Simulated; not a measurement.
The pair A = CH4O (SMILES CO) (first 6 atoms), B = CH4O (SMILES CO); geometry from B3LYP-D3(BJ)/def2-TZVP.
(charge 0, multiplicity 1):
```xyz
12

C      0.30473    -0.59284    -0.15163
O     -0.63316     0.23901     0.53497
H      0.06471    -1.65302    -0.03585
H      1.27615    -0.40582     0.30099
H      0.35465    -0.34186    -1.21450
H     -1.51249     0.08860     0.17306
C      0.49151     0.49285     3.92033
O     -0.19882    -0.53589     3.23758
H      1.40133     0.80595     3.39280
H      0.78278     0.10209     4.89569
H     -0.13485     1.37902     4.08011
H     -0.44901    -0.20689     2.35927
```

Correlated levels freeze the cores. MP2 and its Hartree–Fock in aug-cc-pVTZ are density fitted.

Programs: an electronic-structure code (Gaussian basis) for Hartree–Fock, density functionals and correlated methods.

The counterpoise-corrected interaction energy is E(AB) − E(A in the pair's basis) − E(B in the pair's basis). Total energies (hartree):

```
level                          AB  A in the pair's basis  B in the pair's basis
-------------------  ------------  ---------------------  ---------------------
HF/aug-cc-pVDZ       -230.1284489           -115.0617314           -115.0613252
MP2/aug-cc-pVDZ      -230.8535055           -115.4229072           -115.4223373
HF/aug-cc-pVTZ       -230.1888306           -115.0918621           -115.0916263
MP2/aug-cc-pVTZ      -231.0674678           -115.5294113           -115.5291563
CCSD(T)/aug-cc-pVDZ  -230.9210393           -115.4567551           -115.4561691
```

**Question.** Work out the counterpoise-corrected interaction energy at the basis-set limit: extrapolate the MP2 correlation part as X⁻³, take Hartree–Fock from the larger set, and add the CCSD(T) − MP2 difference of aug-cc-pVDZ.

**Answer.** 
1. Differences (1 hartree = 627.509 kcal/mol): HF/aug-cc-pVDZ -3.384; MP2/aug-cc-pVDZ -5.184; HF/aug-cc-pVTZ -3.352; MP2/aug-cc-pVTZ -5.585; CCSD(T)/aug-cc-pVDZ -5.092.
2. Correlation parts, MP2 less HF: -1.800 in aug-cc-pVDZ (X = 2), -2.233 in aug-cc-pVTZ (X = 3).
3. Limit (3³·(-2.233) − 2³·(-1.800))/(3³ − 2³) = -2.415; with HF/aug-cc-pVTZ it gives -5.767.
4. CCSD(T) less MP2 in aug-cc-pVDZ: 0.092.
Result: -5.68 kcal/mol, against -5.18 at MP2/aug-cc-pVDZ. It is an estimate of this method's limit, not of the exact value.

The program is an electronic-structure code.
